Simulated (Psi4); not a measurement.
# PBE0-2/pcseg-2 (density fitting, density fitting for correlation) run of CH5BO (BH2(OMe))

Aim: the vertical singlet–triplet gap of CH5BO (BH2(OMe)) at PBE0-2/pcseg-2 (density fitting, density fitting for correlation), from 2 runs. 

Program for the calculation: Psi4 1.11.

### Step 1. The molecule

The species is CH5BO (8 atoms), meant as a singlet with charge 0. As SMILES, `[H]B([H])OC`. The coordinates come from a GFN2-xTB relaxation.

Bond lengths: B1–O4 1.321 Å, O4–C5 1.404 Å, B1–H2 1.183 Å, B1–H3 1.172 Å, C5–H6 1.092 Å, C5–H7 1.093 Å, C5–H8 1.094 Å. Angles: B1–O4–C5 124.9°, H2–B1–O4 122.5°, H3–B1–O4 115.3°, O4–C5–H6 108.6°, O4–C5–H7 108.8°, O4–C5–H8 111.9°, H2–B1–H3 122.2°, H6–C5–H7 108.8°, H6–C5–H8 109.5°, H7–C5–H8 109.3°.

### Step 2. A single-point energy at PBE0-2/pcseg-2 (density fitting, density fitting for correlation)

calc.py

```python
import psi4

psi4.set_memory(1600000000)
psi4.set_num_threads(1)
psi4.set_output_file('ch5bo.out', False)

molecule = psi4.geometry("""
0 1
B      0.82318360     1.90157471     1.49420645
H      2.96550941     1.45764025     1.03902812
H      0.22194833     3.54837654     2.84800624
O     -1.05669705     0.58660878     0.51166225
C     -0.77238776    -1.46529364    -1.14702596
H     -1.89783305    -1.10448823    -2.83959696
H     -1.48660975    -3.16933527    -0.22412152
H      1.20286737    -1.75508314    -1.68217750
units au
no_reorient
no_com
""")

psi4.set_options(dict(basis='pcseg-2', scf_type='mem_df'))

E = psi4.energy('pbe0-2', molecule=molecule)
print(f'pbe0-2 energy: {E:.10f} Eh')
```

Run with:

```sh
python calc.py
```

ch5bo.out:

```text
Psi4 1.11 release

   => Loading Basis Set <=

    Name: PCSEG-2
    Role: ORBITAL
    Keyword: BASIS

         ---------------------------------------------------------
                                   SCF
                              RKS Reference
                        1 Threads,   1525 MiB Core
         ---------------------------------------------------------

  ==> Geometry <==

    Molecular point group: c1
    Full point group: C1

    Geometry (in Bohr), charge = 0, multiplicity = 1:

       Center              X                  Y                   Z               Mass
    ------------   -----------------  -----------------  -----------------  -----------------
         B            0.823183600000     1.901574710000     1.494206450000    11.009305360000
         H            2.965509410000     1.457640250000     1.039028120000     1.007825032230
         H            0.221948330000     3.548376540000     2.848006240000     1.007825032230
         O           -1.056697050000     0.586608780000     0.511662250000    15.994914619570
         C           -0.772387760000    -1.465293640000    -1.147025960000    12.000000000000
         H           -1.897833050000    -1.104488230000    -2.839596960000     1.007825032230
         H           -1.486609750000    -3.169335270000    -0.224121520000     1.007825032230
         H            1.202867370000    -1.755083140000    -1.682177500000     1.007825032230

  Running in c1 symmetry.

  Rotational constants: A =      1.41957  B =      0.33974  C =      0.28909 [cm^-1]
  Rotational constants: A =  42557.53575  B =  10185.09018  C =   8666.62431 [MHz]
  Nuclear repulsion =   70.900486189169953

  Charge       = 0
  Multiplicity = 1
  Electrons    = 24
  Nalpha       = 12
  Nbeta        = 12

  ==> Algorithm <==

  SCF Algorithm Type is MEM_DF.
  DIIS enabled.
  MOM disabled.
  Fractional occupation disabled.
  Guess Type is SAD.
  Energy threshold   = 1.00e-06
  Density threshold  = 1.00e-06
  Integral threshold = 1.00e-12

  ==> Primary Basis <==

  Basis Set: PCSEG-2
    Blend: PCSEG-2
    Number of shells: 60
    Number of basis functions: 160
    Number of Cartesian functions: 180
    Spherical Harmonics?: true
    Max angular momentum: 3

  ==> DFT Potential <==

   => LibXC <=

    Version 7.1.2

   => Composite Functional: PBE0-2 <=

    PBE0-2 Double Hybrid Exchange-Correlation Functional

    Deriv               =              1
    GGA                 =           TRUE
    Meta                =          FALSE

    Exchange Hybrid     =           TRUE
    MP2 Hybrid          =           TRUE

   => Exchange Functionals <=

    0.2063     XC_GGA_X_PBE

   => Exact (HF) Exchange <=

    0.7937               HF

   => Correlation Functionals <=

    0.5000     XC_GGA_C_PBE

   => MP2 Correlation <=

    0.5000       MP2

   => LibXC Density Thresholds  <==

    XC_GGA_C_PBE:  1.00E-12
    XC_GGA_X_PBE:  1.00E-15

   => Molecular Quadrature <=

    Radial Scheme          =       TREUTLER
    Pruning Scheme         =           NONE
    Nuclear Scheme         =       TREUTLER

    Blocking Scheme        =         OCTREE
    BS radius alpha        =              1
    Pruning alpha          =              1
    Radial Points          =             75
    Spherical Points       =            302
    Total Points           =         174104
    Total Blocks           =           1345
    Max Points             =            256
    Max Functions          =            160
    Weights Tolerance      =       1.00E-15

   => Loading Basis Set <=

    Name: (PCSEG-2 AUX)
    Role: JKFIT
    Keyword: DF_BASIS_SCF

  ==> Integral Setup <==

  DFHelper Memory: AOs need 0.066 GiB; user supplied 0.456 GiB.
  SCF_SUBTYPE=INCORE selected. In-core MEM_DF algorithm will be used.
  Using in-core AOs.

  ==> MemDFJK: Density-Fitted J/K Matrices <==

    J tasked:                   Yes
    K tasked:                   Yes
    wK tasked:                   No
    Memory [MiB]:               467
    Algorithm:                 Core
    Schwarz Cutoff:           1E-12
    Mask sparsity (%):       1.6797
    Fitting Condition:        1E-10

   => Auxiliary Basis Set <=

  Basis Set: (PCSEG-2 AUX)
    Blend: DEF2-UNIVERSAL-JKFIT
    Number of shells: 105
    Number of basis functions: 317
    Number of Cartesian functions: 371
    Spherical Harmonics?: true
    Max angular momentum: 4

  Cached 100.0% of DFT collocation blocks in 0.661 [GiB].

  Minimum eigenvalue in the overlap matrix is 9.9820125864E-04.
  Reciprocal condition number of the overlap matrix is 1.1886370331E-04.
    Using symmetric orthogonalization.

  ==> Pre-Iterations <==

  SCF Guess: Superposition of Atomic Densities via on-the-fly atomic UHF (no occupation information).

   -------------------------
    Irrep   Nso     Nmo
   -------------------------
     A        160     160
   -------------------------
    Total     160     160
   -------------------------

  ==> Iterations <==

                           Total Energy        Delta E     RMS |[F,P]|

   @DF-RKS iter SAD:  -139.90095409048794   -1.39901e+02   0.00000e+00
   @DF-RKS iter   1:  -140.67188561632429   -7.70932e-01   2.66071e-03 ADIIS/DIIS
   @DF-RKS iter   2:  -140.72081341512694   -4.89278e-02   1.89751e-03 ADIIS/DIIS
   @DF-RKS iter   3:  -140.75413884972798   -3.33254e-02   3.22753e-04 ADIIS/DIIS
   @DF-RKS iter   4:  -140.75518324447185   -1.04439e-03   6.79550e-05 DIIS
   @DF-RKS iter   5:  -140.75526473407854   -8.14896e-05   1.80786e-05 DIIS
   @DF-RKS iter   6:  -140.75526929598206   -4.56190e-06   3.43629e-06 DIIS
   @DF-RKS iter   7:  -140.75526957915238   -2.83170e-07   7.67885e-07 DIIS
  Energy and wave function converged.

  ==> Post-Iterations <==

   Electrons on quadrature grid:
      Ntotal   =   24.0000018756 ; deviation = 1.876e-06

    Orbital Energies [Eh]
    ---------------------

    Doubly Occupied:

       1A    -20.202767     2A    -11.006751     3A     -7.379844
       4A     -1.312975     5A     -0.901086     6A     -0.695550
       7A     -0.617529     8A     -0.606691     9A     -0.562395
      10A     -0.487039    11A     -0.450303    12A     -0.419074

    Virtual:

      13A      0.064927    14A      0.082892    15A      0.123900
      16A      0.130396    17A      0.141301    18A      0.146844
      19A      0.164368    20A      0.196919    21A      0.226042
      22A      0.235493    23A      0.238921    24A      0.264718
      25A      0.292083    26A      0.402450    27A      0.416734
      28A      0.445340    29A      0.451337    30A      0.481529
      31A      0.499696    32A      0.531359    33A      0.547586
      34A      0.585386    35A      0.606841    36A      0.639938
      37A      0.737338    38A      0.785586    39A      0.846098
      40A      0.865520    41A      0.880992    42A      0.947715
      43A      0.971680    44A      1.020996    45A      1.044514
      46A      1.080376    47A      1.091080    48A      1.105421
      49A      1.111833    50A      1.190862    51A      1.214411
      52A      1.227672    53A      1.237257    54A      1.274400
      55A      1.278624    56A      1.311968    57A      1.339166
      58A      1.466520    59A      1.490764    60A      1.523165
      61A      1.542988    62A      1.638394    63A      1.676158
      64A      1.764266    65A      1.878265    66A      1.905830
      67A      1.964511    68A      1.975953    69A      2.011633
      70A      2.053074    71A      2.089657    72A      2.149120
      73A      2.238773    74A      2.259930    75A      2.411545
      76A      2.456986    77A      2.584012    78A      2.619699
      79A      2.656794    80A      2.750590    81A      2.875049
      82A      3.088928    83A      3.136884    84A      3.213861
      85A      3.303314    86A      3.331639    87A      3.418540
      88A      3.425414    89A      3.464434    90A      3.471580
      91A      3.505149    92A      3.521560    93A      3.560656
      94A      3.572506    95A      3.594238    96A      3.668255
      97A      3.700355    98A      3.837972    99A      3.871404
     100A      3.914795   101A      3.959335   102A      4.057178
     103A      4.059852   104A      4.087588   105A      4.102086
     106A      4.164595   107A      4.193989   108A      4.257132
     109A      4.286991   110A      4.350383   111A      4.360913
     112A      4.372878   113A      4.485158   114A      4.525629
     115A      4.564958   116A      4.602860   117A      4.642668
     118A      4.650575   119A      4.709719   120A      4.728871
     121A      4.746718   122A      4.775932   123A      4.818803
     124A      4.823226   125A      4.832299   126A      4.900655
     127A      4.935506   128A      4.962185   129A      5.016587
     130A      5.064062   131A      5.197825   132A      5.279829
     133A      5.295758   134A      5.361920   135A      5.381242
     136A      5.467947   137A      5.555165   138A      5.571393
     139A      5.594759   140A      5.728755   141A      5.816919
     142A      5.844531   143A      5.873458   144A      5.918978
     145A      6.028659   146A      6.042289   147A      6.060616
     148A      6.101474   149A      6.128629   150A      6.136314
     151A      6.206220   152A      6.397715   153A      6.413707
     154A      6.692554   155A      6.726698   156A      6.825688
     157A      6.927044   158A      7.098705   159A      7.386310
     160A      7.749891

    Final Occupation by Irrep:
              A
    DOCC [    12 ]
    NA   [    12 ]
    NB   [    12 ]

  @DF-RKS Final Energy:  -140.75526957915238

   => Energetics <=

    Nuclear Repulsion Energy =             70.9004861891699534
    One-Electron Energy =                -330.9619399423479535
    Two-Electron Energy =                 123.6158746458277449
    DFT Exchange-Correlation Energy =      -4.3096904718021314
    Empirical Dispersion Energy =           0.0000000000000000
    VV10 Nonlocal Energy =                  0.0000000000000000
    Total Energy =                       -140.7552695791523831

Computation Completed

Properties will be evaluated at   0.000000,   0.000000,   0.000000 [a0]

Properties computed using the SCF density matrix

 Multipole Moments:

 ------------------------------------------------------------------------------------
     Multipole            Electronic (a.u.)      Nuclear  (a.u.)        Total (a.u.)
 ------------------------------------------------------------------------------------

 L = 1.  Multiply by 2.5417464519 to convert [e a0] to [Debye]
 Dipole X            :          8.1059542           -7.9661026            0.1398515
 Dipole Y            :         -4.8892145            4.3860921           -0.5031224
 Dipole Z            :         -4.2308036            3.8233129           -0.4074907
 Magnitude           :                                                    0.6623739

 ------------------------------------------------------------------------------------

	total time  =         14 seconds =       0.23 minutes

   => Loading Basis Set <=

    Name: (PCSEG-2 AUX)
    Role: RIFIT
    Keyword: DF_BASIS_MP2

	 --------------------------------------------------------
	                          DF-MP2
	      2nd-Order Density-Fitted Moller-Plesset Theory
	              RMP2 Wavefunction,   1 Threads

	 --------------------------------------------------------

   => Auxiliary Basis Set <=

  Basis Set: (PCSEG-2 AUX)
    Blend: DEF2-TZVPP-RI
    Number of shells: 116
    Number of basis functions: 378
    Number of Cartesian functions: 460
    Spherical Harmonics?: true
    Max angular momentum: 4

	 --------------------------------------------------------
	                 NBF =   160, NAUX =   378
	 --------------------------------------------------------
	   CLASS    FOCC     OCC    AOCC    AVIR     VIR    FVIR
	   PAIRS       0      12      12     148     148       0
	 --------------------------------------------------------

	-----------------------------------------------------------
	 ==================> DF-MP2 Energies <====================
	-----------------------------------------------------------
	 Reference Energy          =    -140.7552695791523831 [Eh]
	 Singles Energy            =      -0.0000000000000000 [Eh]
	 Same-Spin Energy          =      -0.1278717246226861 [Eh]
	 Opposite-Spin Energy      =      -0.4428429889781656 [Eh]
	 Correlation Energy        =      -0.5707147136008517 [Eh]
	 Total Energy              =    -141.3259842927532475 [Eh]
	-----------------------------------------------------------
	 ================> DF-SCS-MP2 Energies <==================
	-----------------------------------------------------------
	 SCS Same-Spin Scale       =       0.3333333333333333 [-]
	 SCS Opposite-Spin Scale   =       1.2000000000000000 [-]
	 SCS Same-Spin Energy      =      -0.0426239082075620 [Eh]
	 SCS Opposite-Spin Energy  =      -0.5314115867737987 [Eh]
	 SCS Correlation Energy    =      -0.5740354949813607 [Eh]
	 SCS Total Energy          =    -141.3293050741337424 [Eh]
	-----------------------------------------------------------

    PBE0-2 Energy Summary
    ---------------------
    DFT Reference Energy                  =  -140.7552695791523831
    Scaled MP2 Correlation                =    -0.2853573568004258
    @Final double-hybrid DFT total energy =  -141.0406269359528153

	total time  =          1 seconds =       0.02 minutes
```

The script printed:

```text
pbe0-2 energy: -141.0406269360 Eh
```

It took 18 s on 1 thread of AMD EPYC 7R43 (Zen 3), shared host; peak memory 0.95 GiB.

(Continued in part 2 of 2.)
